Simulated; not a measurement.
# Reading a saddle point

A first-order saddle point of SiPNH8, closed shell, PBE0-D4/def2-TZVP, with one imaginary mode of 375i cm⁻¹:

```
atom    x (Å)    y (Å)    z (Å)
 Si1  -1.0841  -0.5537   0.4773
  N2   0.7497  -0.4414   0.7816
  H3  -1.7707   0.7220   0.7387
  H4  -1.3998  -1.4427   1.6464
  H5  -1.4001  -1.3373  -0.7281
  H6   0.9031   0.2239  -0.0944
  P7  -0.0341   1.1948  -1.6706
  H8   1.0012  -0.0041   1.6661
  H9   1.2418  -1.3289   0.6984
 H10   0.7003   2.3000  -1.1488
 H11   1.0930   0.6673  -2.3667
```

Computed with an electronic-structure code (basis: def2-TZVPP and def2-QZVPP); correlated methods freeze the cores. Extrapolation: Hartree–Fock as exp(−7.88 √X), correlation as X^−2.97.

Task: Which contacts change along the imaginary mode, and what lies on either side? (A judgement: the text doesn't fix the answer.)

Result: Computed: The step is SiNH₅ ([NH2][SiH3]) + PH₃ → SiPH₅ ([SiH3][PH2]) + NH₃, with the molecules in contact on both sides. Shortening one way: Si1–P7, N2–H6; lengthening the same way: Si1–N2, H6–P7.
```tsv
pair	one side (Å)	saddle (Å)	other side (Å)
Si1–P7	4.13	2.96	2.26
N2–H6	2.74	1.11	1.01
Si1–N2	1.72	1.86	3.04
H6–P7	1.42	2.07	3.49
```

Task: Which side is lower, and how far does the saddle lie above each? (Judge from chemistry; the value comes from the calculation.)

Result: By the calculation: The side with Si1–N2, H6–P7 short is lower by 3.50 kcal/mol; the saddle lies 39.80 kcal/mol above it and 36.30 kcal/mol above the other (CCSD(T) at an estimated basis limit (MP2 extrapolated from triple and quadruple zeta, plus CCSD(T) − MP2 in triple zeta); electronic energies).

The T1 diagnostic stays at or below 0.014. The start structure is not quite a true minimum (one mode of 27i cm⁻¹).

Labels in which every atom is bracketed show which atoms are joined, not bond orders.

For scale, one of the runs: CCSD(T)/def2-TZVPP, 227 basis functions, launched by `dft run in.yaml --threads 4 --pin off --events-out ev --progress --plain --max-ram 9574MiB`. Hardware: 4 CPU threads of an Arm Neoverse V1, shared host. Wall time 59 s; peak host memory 3.5 GiB.
